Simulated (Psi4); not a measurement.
# SiF2 (SMILES F[Si]F): TPSS/def2-TZVP

What is the vertical ionisation energy of SiF2 at TPSS/def2-TZVP? 

The results are computed with Psi4 1.11.

1 further run of the same task is left out (set aside as unsound or not needed).

**1. The molecule**

SiF2 has 3 atoms, charge 0, and is taken as a singlet. As SMILES, `F[Si]F`. Geometry: relaxed at PBE0-D4/def2-TZVP.

Bond lengths: F1–Si2 1.602 Å, Si2–F3 1.602 Å. Angles: F1–Si2–F3 100.6°.

**2. Energy and forces at TPSS/def2-TZVP**

The input, input.in:

```
memory 1600 MB

molecule molecule1 {
  0 1
  F      0.166300     1.246800     0.229400
  Si    -0.594900    -0.046400    -0.330100
  F      0.428600    -1.200400     0.100700
  units angstrom
  symmetry c1
}

set globals {
  puream               true
  e_convergence        1e-09
  d_convergence        1e-08
  scf_type             pk
  dft_radial_points    99
  dft_spherical_points 590
}

gradient('tpss/def2-TZVP')
```

Command:

```sh
psi4 -n 1 input.in input.out
```

input.out (excerpt; [...] marks lines left out):

```text
[...]
  Running in c1 symmetry.
[...]
  Nuclear repulsion =  100.658413605206476
[...]
  Multiplicity = 1
[...]
  Nalpha       = 16
  Nbeta        = 16
[...]
    Number of basis functions: 99
[...]
   @RKS iter   1:  -489.28570237204769   -3.55076e-01   6.55276e-03 ADIIS/DIIS
[...]
   @RKS iter  10:  -489.40235499402127   -3.22871e-11   5.52256e-09 DIIS
[...]
    Orbital Energies [Eh]
    ---------------------
    Doubly Occupied:
       1A    -65.743510     2A    -24.421541     3A    -24.421539
       4A     -5.171087     5A     -3.549067     6A     -3.545723
       7A     -3.541450     8A     -1.139173     9A     -1.118695
      10A     -0.513464    11A     -0.449132    12A     -0.419369
      13A     -0.419307    14A     -0.390675    15A     -0.372336
      16A     -0.264267
[...]
  @RKS Final Energy:  -489.40235499402127
   => Energetics <=
    Nuclear Repulsion Energy =            100.6584136052064764
    One-Electron Energy =                -880.5726797485042425
    Two-Electron Energy =                 332.4355390563964647
    DFT Exchange-Correlation Energy =     -41.9236279071200499
    Empirical Dispersion Energy =           0.0000000000000000
    VV10 Nonlocal Energy =                  0.0000000000000000
    Total Energy =                       -489.4023549940212661
[...]
 Multipole Moments:
 ------------------------------------------------------------------------------------
     Multipole            Electronic (a.u.)      Nuclear  (a.u.)        Total (a.u.)
 ------------------------------------------------------------------------------------
 L = 1.  Multiply by 2.5417464519 to convert [e a0] to [Debye]
 Dipole X            :          0.4628658           -0.8292942           -0.3664283
 Dipole Y            :          0.0317304           -0.0568279           -0.0250975
 Dipole Z            :          0.0000000           -0.0000000            0.0000000
 Magnitude           :                                                    0.3672868
[...]
  -Total Gradient:
     Atom            X                  Y                   Z
    ------   -----------------  -----------------  -----------------
       1       -0.005238952068    -0.008406619021     0.000000000000
       2        0.011728273139     0.000807239865     0.000000000000
       3       -0.006333626221     0.007610028728     0.000000000000
[...]
```

Run time: 28 s. Hardware: 1 thread of Intel Xeon Platinum 8223CL at 3.00GHz (Skylake/Cascade Lake), shared host; peak memory 0.72 GiB.

**3. The doublet cation at the same level**

The input, f2si.json:

```json
{
 "schema_name": "qcschema_input",
 "schema_version": 1,
 "molecule": {
  "schema_name": "qcschema_molecule",
  "schema_version": 2,
  "symbols": ["F", "Si", "F"],
  "geometry": [0.31426145, 2.35611053, 0.43350317, -1.12419807, -0.08768329, -0.62379859, 0.80993662, -2.26842724, 0.19029542],
  "molecular_charge": 1,
  "molecular_multiplicity": 2,
  "fix_symmetry": "c1",
  "fix_com": true,
  "fix_orientation": true
 },
 "driver": "gradient",
 "model": {
  "method": "tpss",
  "basis": "def2-TZVP"
 },
 "keywords": {
  "reference": "uks",
  "puream": true,
  "e_convergence": 1e-09,
  "d_convergence": 1e-08,
  "scf_type": "pk",
  "dft_radial_points": 99,
  "dft_spherical_points": 590,
  "maxiter": 200,
  "scf_properties": ["LOWDIN_CHARGES", "QUADRUPOLE", "MULLIKEN_CHARGES"]
 }
}
```

Command:

```sh
psi4 --qcschema f2si.json -n 1 --memory 1600MB
```

stdout (excerpt; [...] marks lines left out):

```text
[...]
  Running in c1 symmetry.
[...]
  Nuclear repulsion =  100.658413757844158
[...]
  Multiplicity = 2
[...]
  Nalpha       = 16
  Nbeta        = 15
[...]
    Number of basis functions: 99
[...]
   @UKS iter   1:  -488.89847272585570    3.21534e-02   5.86307e-03 DIIS/ADIIS
[...]
   @UKS iter  12:  -489.00584127103963   -1.53477e-12   6.02590e-09 DIIS
[...]
   @S^2 Observed:                7.525665990E-01
[...]
  @UKS Final Energy:  -489.00584127103963
   => Energetics <=
    Nuclear Repulsion Energy =            100.6584137578441585
    One-Electron Energy =                -870.5443382023506729
    Two-Electron Energy =                 322.4784703310341456
    DFT Exchange-Correlation Energy =     -41.5983871575673092
    Empirical Dispersion Energy =           0.0000000000000000
    VV10 Nonlocal Energy =                  0.0000000000000000
    Total Energy =                       -489.0058412710396283
[...]
 Multipole Moments:
 ------------------------------------------------------------------------------------
     Multipole            Electronic (a.u.)      Nuclear  (a.u.)        Total (a.u.)
 ------------------------------------------------------------------------------------
 L = 1.  Multiply by 2.5417464519 to convert [e a0] to [Debye]
 Dipole X            :          4.0382884           -5.6209903           -1.5827020
 Dipole Y            :          0.3149771           -0.4384165           -0.1234394
 Dipole Z            :          2.2407789           -3.1189930           -0.8782141
 Magnitude           :                                                    1.8142334
 L = 2.  Multiply by 1.3450342976 to convert [e a0^2] to [Debye ang]
 Quadrupole XX       :        -35.3889235           24.4863165          -10.9026070
 Quadrupole XY       :          8.7975606           -8.4916008            0.3059597
[...]
  -Total Gradient:
     Atom            X                  Y                   Z
    ------   -----------------  -----------------  -----------------
       1        0.027979123923     0.013172321748     0.016746536360
       2       -0.058162267416    -0.004533204954    -0.032272903664
       3        0.030318195087    -0.008628602138     0.015601303067
[...]
```

The result, in JSON:

```text
{
 "driver": "gradient",
 "model": {
  "method": "tpss",
  "basis": "def2-TZVP"
 },
 "success": true,
 "return_result": [0.02797912392346827, 0.013172321747683957, 0.016746536359744185, -0.05816226741617686, -0.004533204954203111, -0.03227290366365043, 0.030318195087121552, -0.008628602138022079, 0.01560130306683849],
 "properties": {
  "calcinfo_nbasis": 99,
  "calcinfo_nmo": 99,
  "calcinfo_nalpha": 16,
  "calcinfo_nbeta": 15,
  "calcinfo_natom": 3,
  "nuclear_repulsion_energy": 100.65841375784416,
  "return_energy": -489.0058412710396,
  "return_gradient": [0.02797912392346827, 0.013172321747683957, 0.016746536359744185, -0.05816226741617686, -0.004533204954203111, -0.03227290366365043, 0.030318195087121552, -0.008628602138022079, 0.01560130306683849],
  "scf_one_electron_energy": -870.5443382023507,
  "scf_two_electron_energy": 322.47847033103415,
  "scf_xc_energy": -41.59838715756731,
  "scf_dipole_moment": [-1.5827019559079263, -0.12343935998615124, -0.8782140648385846],
  "scf_total_energy": -489.0058412710396,
  "scf_total_gradient": [0.02797912392346827, 0.013172321747683957, 0.016746536359744185, -0.05816226741617686, -0.004533204954203111, -0.03227290366365043, 0.030318195087121552, -0.008628602138022079, 0.01560130306683849],
  "scf_iterations": 12
 }
}
```

Wall time 41 s (1 thread of Intel Xeon Platinum 8223CL at 3.00GHz (Skylake/Cascade Lake), shared host); peak memory 0.73 GiB.

**4. Summary of results**

Level: TPSS/def2-TZVP.

| quantity | value |
| --- | --- |
| singlet SiF2: total energy | -489.40235 Eh |
| singlet SiF2: dipole moment | 0.93 D |
| singlet SiF2: HOMO energy | -7.19 eV |
| singlet SiF2: LUMO energy | -2.91 eV |
| singlet SiF2: HOMO–LUMO gap | 4.28 eV |
| singlet SiF2: largest force on an atom | 0.605 eV/Å |
| doublet cation: total energy | -489.00584 Eh |
| doublet cation: HOMO energy (highest over α and β) | -16.53 eV |
| doublet cation: LUMO energy (lowest over α and β) | -14.38 eV |
| doublet cation: ⟨S²⟩ | 0.753 |
| doublet cation: largest force on an atom | 3.428 eV/Å |
| vertical ionisation energy (to the doublet cation) | 10.790 eV |

In words: Removing an electron at fixed nuclei costs 10.79 eV (249 kcal/mol). The largest force (singlet SiF2) is 0.60 eV/Å: the shape isn't a stationary point for this species at this level. −ε(HOMO) before ionisation, 7.19 eV, is 3.60 eV below this ionisation energy.
